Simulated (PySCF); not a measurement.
Isomers of C3H8O. Isolated molecules, 0 K electronic values unless said otherwise. One relaxed conformer stands for each flexible species; it need not be the lowest. Strings in code marks are SMILES.

Quantity: vertical ionisation energy (energy after one electron is removed minus that of the parent at the parent's geometry), in eV.

Case: `CCCO` (C–C–C–O torsion -180°, C–C–O–H torsion 180°). Geometry of `CCCO` (neutral, multiplicity 1, Å):

```xyz
12

C     -1.5357    -0.0429     0.2658
C     -0.2044     0.6160    -0.0484
C      0.9273    -0.3819    -0.1056
O      2.1231     0.3110    -0.4014
H     -1.5095    -0.5529     1.2328
H     -1.8015    -0.7852    -0.4920
H     -2.3412     0.6928     0.3031
H     -0.2541     1.1393    -1.0081
H      0.0363     1.3703     0.7070
H      1.0048    -0.9058     0.8588
H      0.7114    -1.1392    -0.8740
H      2.8436    -0.3215    -0.4382
```

### Question
Predict the vertical ionisation energy (energy after one electron is removed minus that of the parent at the parent's geometry) from ωB97X-D3(BJ)/def2-TZVP // PBE0-D3(BJ)/def2-TZVP (PySCF).

### Answer
10.59 eV.
